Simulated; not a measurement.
**Reading a saddle point**

A first-order saddle point of SiNH5F, doublet, PBE0-D4/def2-TZVP, with one imaginary mode of 600i cm⁻¹:

```xyz
8
angstrom
H 0.4415 -0.0445 0.3291
Si -0.8049 0.8730 0.0191
F -1.3117 0.5267 -1.4621
N 1.4991 -1.1625 0.3306
H -0.4318 2.3092 0.0556
H -1.9153 0.5890 0.9631
H 0.8436 -1.9430 0.4438
H 1.6795 -1.1479 -0.6792
```

Computed with an electronic-structure code (basis: def2-TZVPP and def2-QZVPP); correlated methods freeze the cores; orbitals are unrestricted. Extrapolation: Hartree–Fock as exp(−7.88 √X), correlation as X^−2.97.

Which contacts change along the imaginary mode, and what lies on either side? (A judgement: the text doesn't fix the answer.)

By the calculation: The step is SiH₃F ([F][SiH3]) + NH₂ → SiH₂F ([F][SiH2]) + NH₃, with the molecules in contact on both sides. Shortening one way: H1–N4; lengthening the same way: H1–Si2.
```
  pair  one side (Å)  saddle (Å)  other side (Å)
 H1–N4          2.96        1.54            1.01
H1–Si2          1.48        1.58            3.20
```

Which side is lower, and how far does the saddle lie above each? (To be estimated.)

The calculation gives: The side with H1–N4 short is lower by 14.17 kcal/mol; the saddle lies 22.99 kcal/mol above it and 8.82 kcal/mol above the other (CCSD(T) at an estimated basis limit (MP2 extrapolated from triple and quadruple zeta, plus CCSD(T) − MP2 in triple zeta); electronic energies).

The T1 diagnostic stays at or below 0.018. ⟨S²⟩ of the unrestricted Hartree–Fock references: 0.75 to 0.77 (a pure state has 0.75).

Radical steps of this kind take place in plasma deposition and etching.

Labels in which every atom is bracketed show which atoms are joined, not bond orders.

For scale, one of the runs: CCSD(T)/def2-TZVPP, 174 basis functions, launched by `dft run in.yaml --threads 4 --pin off --events-out ev --progress --plain --max-ram 9574MiB`. The run took 26 s on 4 CPU threads of an Intel Xeon 6975P-C (shared host), with 4.2 GiB of host memory at its peak.
